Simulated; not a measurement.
# AlSiH₅ (singlet): inputs that go wrong at distance Al1–H4 along a hydrogen transfer = 1.701 Å

1 input is run for AlSiH₅ (singlet) as typed; the log has to tell whether the result can be used and what must change.

Program: an electronic-structure code, Gaussian basis. Level of theory: the settings change from run to run. These are calculated values, not measurements.

6 further runs of the same task are left out: 5 that didn't finish, 1 set aside as unsound or not needed.

## 1. What is computed

The geometry derives from fragments relaxed apart (PBE0/def2-TZVP) and kept rigid, so it is no stationary point. A hydrogen atom is moved between rigid fragments.

7 atoms, charge 0, spin multiplicity 1.

Atoms are counted from 1 here; the program's logs count them from 0.

Bond lengths: Al1–H2 1.586 Å, Al1–H3 1.586 Å, Al1–H4 1.701 Å, Si5–H6 1.526 Å, Si5–H7 1.526 Å. Angles: H2–Al1–H3 120.0°, H2–Al1–H4 120.0°, H3–Al1–H4 120.0°, H6–Si5–H7 91.2°.

Geometry (Å):

```xyz
7
charge 0, multiplicity 1
Al   -1.9410    0.0293    0.0000
H    -2.7339    1.4027    0.0000
H    -2.7339   -1.3441    0.0000
H    -0.2400    0.0293    0.0000
Si    1.8900    0.0293    0.0000
H     2.5022   -0.8450    1.0900
H     2.5022   -0.8450   -1.0900
```

## 2. Input 1

Contents of in.yaml:

```yaml
crystal:
  periodic: [false, false, false]
  atoms:
    - {symbol: Al, position_ang: [-1.941023, 0.029322, 0.000000]}
    - {symbol: H, position_ang: [-2.733946, 1.402706, 0.000000]}
    - {symbol: H, position_ang: [-2.733947, -1.344062, 0.000000]}
    - {symbol: H, position_ang: [-0.240023, 0.029322, 0.000000]}
    - {symbol: Si, position_ang: [1.889977, 0.029322, 0.000000]}
    - {symbol: H, position_ang: [2.502158, -0.844962, 1.090012]}
    - {symbol: H, position_ang: [2.502158, -0.844962, -1.090012]}
basis:
  gaussian: {orbitals: "6-31G*"}
magnetization: {spin_polarized: false, initial_magnetization: 1}
correlation: {method: bccd_t, electrons: outside_noble_gas}
scf: {omitted_lower_state_checks: [cluster_reference]}
```

The run is started by

```console
> dft run in.yaml --threads 1 --pin off --events-out ev --progress --plain --max-ram 2393MiB
```

Log:

```text
Error: a molecule whose nuclei and cores have a total charge of 32 cannot have a net charge of 0 together with 1 unpaired electrons
```

Run time: 0.03 s. Hardware: 1 thread of AMD EPYC 9R45, shared host.

Diagnosis: The run was refused. The number of unpaired electrons doesn't fit the electron count. Fix: make charge and initial_magnetization agree.

## 3. How the runs ended

```csv
input,level,ended,cause,time
1,BCCD(T) on ROHF/6-31G*,refused,the number of unpaired electrons doesn't fit the electron count,0.03 s
```

1 refused.
